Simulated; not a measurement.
Program: an electronic-structure code.

Input:

```yaml
crystal:
  periodic: [false, false, false]
  atoms:
    - { symbol: Si, position_ang: [-0.785277, 1.048845, -0.525358] }
    - { symbol: O, position_ang: [0.162931, -0.015767, 0.592328] }
    - { symbol: S, position_ang: [0.874037, -1.392716, 0.181429] }
    - { symbol: H, position_ang: [-1.885279, 0.189119, -1.057012] }
    - { symbol: H, position_ang: [0.181974, 1.484767, -1.576925] }
    - { symbol: H, position_ang: [-1.199867, 2.099707, 0.442696] }
    - { symbol: H, position_ang: [2.145046, -1.208201, 0.702026] }
    - { symbol: H, position_ang: [0.506435, -2.205754, 1.240826] }
total_charge: 1
basis:
  gaussian: { orbitals: def2-SVP }
hamiltonian:
  xc: revpbe
  dispersion: d4
neb:
  order_check: false
  images: 5
  f_tol: 0.05
  max_iterations: 3
  initial_path: idpp
  final_atoms:
    - { symbol: Si, position_ang: [-0.72898574, 1.04849129, -0.60188846] }
    - { symbol: O, position_ang: [0.61321964, -0.02136286, -0.02248026] }
    - { symbol: S, position_ang: [0.42709741, -1.36357661, 0.83386323] }
    - { symbol: H, position_ang: [-1.54532254, 0.20159193, -1.52223837] }
    - { symbol: H, position_ang: [0.07891991, 2.11399547, -1.25414505] }
    - { symbol: H, position_ang: [-1.468531, 1.45968077, 0.62912647] }
    - { symbol: H, position_ang: [1.22805675, -2.24741208, 0.12839394] }
    - { symbol: H, position_ang: [1.39554558, -1.1914079, 1.80937851] }
  n_images: 5
```

Command:

```bash
$ dft run input.yaml --threads 1 --pin off --max-ram 2048MiB --backend cpu --events-out ev --progress --plain --runs-dir out
```

**Question.** Does this input run?

**Answer.** The input was rejected before any iteration.

```
Error: YAML parse error: error: line 33 column 3: unknown field `n_images`, expected one of images, spring, climbing, order_check, relax_end_points, f_tol, exx_force_gate, max_iterations, max_displacement, density_extrapolation, optimiser, initial_path, freeze_fraction, magnetization_jump, magnetization_bend, levels_near_fermi, parallel_images, constraints, final_atoms
  --> <input>:33:3
   |
31 |     - { symbol: H, position_ang: [1.22805675, -2.24741208, 0.128393…
32 |     - { symbol: H, position_ang: [1.39554558, -1.1914079, 1.8093785…
33 |   n_images: 5
   |   ^ unknown field `n_images`, expected one of images, spring, climbing, order_check, relax_end_points, f_tol, exx_force_gate, max_iterations, max_displacement, density_extrapolation, optimiser, initial_path, freeze_fraction, magnetization_jump, magnetization_bend, levels_near_fermi, parallel_images, constraints, final_atoms
```

Time and hardware: the revPBE-D4/def2-SVP path search behind this (8 atoms in its input) lasted 0.02 s of wall time on one thread of Intel Xeon 6975P-C (Granite Rapids). The host was shared, so the time is rough. The program was a development build.
